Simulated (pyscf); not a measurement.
HO–BH–OH + CH₄ -> H₃C–B(OH)–OH + H₂ (four-centre exchange; singlet surface; B–H, C–H broken, B–C, H–H formed). PySCF, gas phase, ωB97X-D3(BJ)/def2-SVP geometries. Energies in kcal/mol from the separated reactants.

| level | barrier | reaction energy |
|---|---|---|
| ωB97X-D3(BJ)/def2-TZVP | 61.9 | +5.0 |
| r²SCAN/def2-TZVP | 57.0 | +4.6 |
| B3LYP-D3(BJ)/def2-TZVP | 62.8 | +5.8 |
| M06-2X/def2-TZVP | 61.9 | +4.6 |
| ωB97M-D3(BJ)/def2-TZVP | 61.6 | +5.3 |
| HF/def2-TZVP | 83.7 | +9.6 |

The functionals in the table span about 6 kcal/mol in this barrier, from r²SCAN to B3LYP-D3(BJ). At the saddle there is also a short B–H contact that neither side keeps. This is the saddle that the search found; another between the same sides may lie lower.
